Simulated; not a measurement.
# Structure relaxation of BaAl

The calculation used DFT PBE, scalar-relativistic, plane waves, PAW. Cutoff 420 eV, Γ-centred k mesh, Gaussian smearing, no spin polarisation in the final step.

The start is a random cell of BaAl with space group Pmmm (No. 47), drawn with lower limits on the distances.

```xyz
4
Lattice="3.9003 0.0000 0.0000 0.0000 5.9406 0.0000 0.0000 0.0000 6.7337" Properties=species:S:1:pos:R:3 pbc="T T T"
Ba    0.0000    0.0000    1.4386
Ba    0.0000    0.0000    5.2951
Al    1.9501    0.0000    2.3886
Al    1.9501    0.0000    4.3451
```

Steps on the 4×4×4 mesh (4 atoms). 12 of 40 steps are shown, and the free energy counts from the last. Trial steps that were taken back and renewals of the plane-wave basis can be among the rows.

```
step  ΔF (meV/atom) V (Å³/atom) P (GPa) largest force component (eV/Å)
   1         4173.8        39.00    36.99                           5.579
   5         1227.2        53.96     8.25                           0.313
   8          676.0        65.09     1.65                           0.218
  12          439.0        59.46    -0.29                           0.061
  15          354.1        47.54    -0.29                           0.102
  19          320.8        42.42     0.09                           0.068
  22          310.0        42.53     0.01                           0.017
  26          303.6        42.04    -0.07                           0.027
  29          273.7        39.28    -0.25                           0.063
  33          234.1        34.66     0.32                           0.191
  36           57.1        34.50     2.06                           0.285
  40            0.0        36.43     0.07                           0.029
```

Steps on the 6×6×2 mesh (4 atoms). 5 of 5 steps are shown, and the free energy counts from the last.

| step | ΔF (meV/atom) | V (Å³/atom) | P (GPa) | largest force component (eV/Å) |
| --- | --- | --- | --- | --- |
| 1 | 11.9 | 36.43 | 0.02 | 0.310 |
| 2 | 2.4 | 36.72 | 0.09 | 0.125 |
| 3 | 0.6 | 37.04 | -0.01 | 0.092 |
| 4 | 0.1 | 36.93 | 0.00 | 0.003 |
| 5 | 0.0 | 36.93 | 0.00 | 0.003 |

A final relaxation ran on a 14×14×4 mesh. The relaxed crystal, Pmmm (No. 47):

```
Ba Al
1.0
     3.45679    0.00000    0.00000
     0.00000    3.50031    0.00000
     0.00000    0.00000   12.29437
Ba Al
2 2
Direct
  0.00000 0.00000 0.15712
  0.00000 0.00000 0.84288
  0.00000 0.50000 0.39450
  0.00000 0.50000 0.60550
```

```json
{"Volume per atom": "37.19 Å³", "Density": "3.67 g/cm³", "Energy over the elements": "0.55 eV/atom", "Gap on the 14×14×4 mesh": "0 eV (a metal)"}
```

The zero of energy is the elements' standard structures at the same level; no fitted shifts are applied.

The final run used a 14×14×4 mesh on its 4-atom cell and 0.10 eV smearing. For metals, differences of a few meV/atom aren't resolved.

Symmetry constrained the relaxation, so the result can be a saddle point.

Cost: 3 runs of about 7.6 core-minutes in all, on Arm Neoverse V1 (shared hosts).